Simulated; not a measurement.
Input file for the program: R-SVWN5/def2-TZVPPD on CH4 (SMILES C). Files ending in .json are basis or fitting sets from the Basis Set Exchange.

Input:
```yaml
crystal:
  periodic: [false, false, false]
  atoms:
    - {symbol: C, position_ang: [-0.08193111, 0.00140635, -0.31312880]}
    - {symbol: H, position_ang: [-1.03739562, -0.09533839, 0.20060159]}
    - {symbol: H, position_ang: [0.30176182, 1.01278211, -0.18486414]}
    - {symbol: H, position_ang: [0.62756166, -0.71108372, 0.10463248]}
    - {symbol: H, position_ang: [-0.21933825, -0.20103873, -1.37433529]}
basis:
  gaussian:
    orbitals: def2-TZVPPD.json
hamiltonian:
  xc: {name: SVWN5}
scf: {lower_state_search: off}
```

Program output:

```
WARN dft: RAYON_NUM_THREADS=1 ignored (pool sized by the plan → 1); use --threads N
Functional definition: SVWN5
these checks for a lower state are left out or cut short: stability, starts, cluster_reference, orbital_swaps, neighbouring_geometries, increment
integrals: 0.01 GiB planned
410 factors; their error is unknown
mean field: 0.20 GiB planned
mean field evaluation 1: about -1083.4053 eV, gradient 6.1e1 eV
mean field evaluation 2: about -1073.9162 eV, gradient 7.8e1 eV
mean field evaluation 4: about -1091.6777 eV, gradient 3.1e-1 eV
mean field evaluation 8: about -1091.6613 eV, gradient 3.5e-3 eV
mean field -1091.66128853 eV, -40.1178123988 hartree, gradient 5.5e-7 eV, S^2 0.000000; 0 other end points of the search recorded, 0 dependent functions left out
reference -1091.66131677 eV, -40.1178134366 hartree; 5, 5 occupied and 100, 100 virtual orbitals, 410 factors
Total energy: -1091.66131677 eV, -40.1178134366 hartree
Checks for a lower state left out: stability, starts, cluster_reference, orbital_swaps, neighbouring_geometries, increment
```

Self-consistency was reached.

Cost: around 0.4 core-seconds (rough).
